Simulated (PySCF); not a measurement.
C4H9NO.
Structure used (GFN2-xTB), in Å, numbered top down from 1:
```
atom  x, y, z in Å
C1    -2.1841   -0.2051    0.2364
C2    -1.2022   -0.0455   -0.9196
N3     0.1547   -0.3325   -0.5132
C4     1.1285    0.6077   -0.4717
C5     2.4501    0.0810    0.0526
O6     0.9567    1.7508   -0.8334
H7    -2.1746   -1.2272    0.6113
H8    -1.9200    0.4667    1.0494
H9    -3.1909    0.0306   -0.0968
H10   -1.2011    0.9853   -1.2801
H11   -1.4818   -0.7106   -1.7445
H12    0.3446   -1.2563   -0.1586
H13    2.3334   -0.2713    1.0753
H14    2.7960   -0.7443   -0.5657
H15    3.1863    0.8787    0.0309
```

Theory: TDDFT PBE0/def2-SVPD, vertical, gas phase, core orbitals frozen in the response (PySCF 2.14.0, density-fitted response routines).

Ground-to-excited transition dipoles (e·a0, same axes as the geometry; the sign carries no meaning), for the states with f of 0.002 or more among the lowest 8:

```
state  E (eV)      μx      μy      μz
   S2   6.536  -0.197  -0.089   0.064
   S3   6.690  -0.285   0.010  -0.063
   S4   7.143   0.812   0.665  -0.059
   S5   7.607   0.058  -0.064   0.090
   S6   7.654  -0.098  -0.219   0.190
   S7   7.770   0.049  -0.079  -0.102
   S8   7.820   0.236  -0.117   0.156
```

Q: What oscillator strength does each state have?

A: f = (2/3) ΔE |μ|² with ΔE in hartree (27.2114 eV).

| state | \|μ\|² (au) | \|μ\| (D) | f |
| --- | --- | --- | --- |
| S2 | 0.051 | 0.57 | 0.008 |
| S3 | 0.085 | 0.74 | 0.014 |
| S4 | 1.105 | 2.67 | 0.193 |
| S5 | 0.016 | 0.32 | 0.003 |
| S6 | 0.094 | 0.78 | 0.018 |
| S7 | 0.019 | 0.35 | 0.004 |
| S8 | 0.094 | 0.78 | 0.018 |

Q: Which bond between heavy atoms lies closest to the direction of the S4 transition dipole?

A: N3–C4, at 7° from it; next C1–C2 at 53°.

Q: What angle do the transition dipoles of S3 and S8 make?

A: |cos θ| = |μa·μb| / (|μa| |μb|) = 0.88, so θ ≈ 29° (taken between 0 and 90°, since the signs are arbitrary).

Q: What peak molar absorption coefficient would the strongest computed level give as a lone Gaussian band 0.3 eV wide at half height?

A: ε(max) = 2.175×10⁸ f / FWHM, with the width in cm⁻¹. S4: 2.175×10⁸ × 0.1934 / 2420 ≈ 17000 L mol⁻¹ cm⁻¹.

One conformer stands for the species.

Run time: the TDDFT PBE0/def2-SVPD run behind this (15 atoms in its input) took 28 s (wall time) on one thread (processor not recorded).
